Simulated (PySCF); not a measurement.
acetaldehyde (C2H4O), SMILES CC=O. Heavy atoms are numbered as in [CH3:1][CH:2]=[O:3]. Hydrogens are named by the atom that carries them.

Geometry optimised at r2SCAN-D4/def2-TZVP.

Level of theory: PySCF with PBE/def2-TZVPD.

Mulliken values depend strongly on the basis, most of all with diffuse functions as here. Atomic charges (e), one atom of each kind:

```tsv
atom	Mulliken	IAO	meta-Löwdin
C1 (CH3)	-0.54	-0.49	-0.40
C2 (CH)	0.05	0.26	0.28
O3	-0.36	-0.37	-0.36
H on C1	0.21	0.17	0.14
H on C2	0.24	0.09	0.06
```
